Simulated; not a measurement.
Input file:

```yaml
crystal:
  periodic: [false, false, false]
  atoms:
    - {symbol: Si, position_ang: [0.000000, 0.000000, 0.000000]}
    - {symbol: B, position_ang: [0.000000, 0.000000, 5.220000]}
basis:
  gaussian: {orbitals: 6-31G}
magnetization: {spin_polarized: false, initial_magnetization: 1}
hamiltonian: {pseudopotentials: {relativity: scalar}}
correlation: {method: bccd_t, electrons: valence}
accuracy: high
```

```sh
$ dft run in.yaml --threads 1 --pin off --events-out ev --progress --plain --max-ram 2393MiB
```

Log:

```
428 factors; integrals over basis functions are off by at most 2.9e-9 eV
mean field evaluation 1: about -8535.1497 eV, gradient 1.1e1 eV
mean field evaluation 2: about -8535.1508 eV, gradient 1.1e1 eV
mean field evaluation 4: about -8539.3528 eV, gradient 8.2e0 eV
mean field evaluation 8: about -8540.0336 eV, gradient 9.9e-1 eV
mean field evaluation 16: about -8540.0527 eV, gradient 4.7e-8 eV
mean field evaluation 32: about -8538.9702 eV, gradient 1.0e1 eV
mean field evaluation 64: about -8540.0579 eV, gradient 2.9e-8 eV
mean field evaluation 96: about -8540.0328 eV, gradient 1.2e-2 eV
mean field evaluation 128: about -8540.0527 eV, gradient 8.6e-9 eV
mean field evaluation 160: about -8540.0346 eV, gradient 1.8e-1 eV
...
cycle  61  -5.38913471 eV  change   5.6e-10 eV  update   2.3e-9
cycle  62  -5.38913471 eV  change   7.7e-10 eV  update   2.1e-9
cycle  63  -5.38913471 eV  change   5.1e-10 eV  update   1.9e-9
cycle  64  -5.38913471 eV  change  -1.5e-10 eV  update   1.6e-9
cycle  65  -5.38913471 eV  change  -1.6e-11 eV  update   1.2e-9
cycle  66  -5.38913471 eV  change   4.8e-10 eV  update  7.9e-10
cycle  67  -5.38913471 eV  change   3.3e-10 eV  update  5.3e-10
cycle  68  -5.38913471 eV  change   5.6e-11 eV  update  4.1e-10
cycle  69  -5.38913471 eV  change  -8.8e-11 eV  update  3.4e-10
cycle  70  -5.38913471 eV  change  -8.4e-11 eV  update  2.7e-10
perturbative correction -0.01252461 eV, -0.0004602710 hartree
WARN: these amplitudes may be one of several solutions (largest doubles amplitude 0.15, level shift 7.16 eV)
Total energy: -8543.44522693 eV, -313.9658211346 hartree
Relativity: scalar
```

Ran on 1 thread of AMD EPYC 7B13, shared host: 4.8 s wall, 0.23 GiB peak host memory.
